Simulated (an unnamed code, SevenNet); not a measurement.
For C (R-3m, No. 166, 4 atoms in the primitive cell, a and c given for the hexagonal one; start mp-569304; flat graphite-like sheets in another stacking than the element's usual form), the machine-learned potential SevenNet-l3i5 (trained on PBE and PBE+U data) gives:

```
Item                   Result
-------------------  --------
lattice parameter a   2.468 Å
c axis length        35.280 Å
```

Question: What does r²SCAN+rVV10 (unnamed code, PAW) give for the same quantities?

Answer: 
- lattice constant a: 2.455 Å (falls by 0.5 %)
- lattice parameter c: 20.608 Å (decreases by 42 %)

Changes are worked out from the printed values.

Unless a cell is named, each level is at its own relaxed cell (SevenNet-l3i5 15.51, r²SCAN+rVV10 8.97 Å³/atom).

Caveats: SevenNet-l3i5 learnt from PBE data without dispersion and hardly binds the sheets, so its c axis stays near the widely spaced start and is no real equilibrium spacing, while rVV10 adds the van der Waals attraction that draws the sheets together; the relaxation could not lower the start's symmetry, so the cell can be a saddle point above a distorted one (SevenNet-l3i5, r²SCAN+rVV10). The unnamed code's density-functional and Hartree–Fock values are scalar-relativistic unless marked +SOC, with PAW data made under PBE.

A start named mp-… is a Materials Project structure, which need not be a measured phase.
